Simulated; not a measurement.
Results of r²SCAN0 (PAW) for CsCl-type TlCl.

Settings: plane-wave cutoff 600 eV, 6×6×6 k mesh, scalar-relativistic PAW data made under PBE.

Computed at the level's own relaxed cell.

Hill averages of the elastic tensor: K = 27.5 GPa, G = 11.1 GPa. Volume 28.372 Å³/atom, mean atomic mass 119.918 u.

Question: Work out the density, the sound velocities of a polycrystal and the elastic Debye temperature at this level.

Answer: ρ = 1.66054 × 119.918/28.372 = 7.018 g/cm³. v_l = √[(K + 4G/3)/ρ] = 2.455 km/s and v_t = √(G/ρ) = 1.258 km/s. The mean follows from 3/v_m³ = 1/v_l³ + 2/v_t³: v_m = 1.409 km/s. Θ_D = (ħ/k_B) v_m (6π²/V)^(1/3) = 76.38 K Å s/km × 1.409 × 1.2780 Å⁻¹ = 138 K, counting all atoms of the cell.

The program is an electronic-structure code.
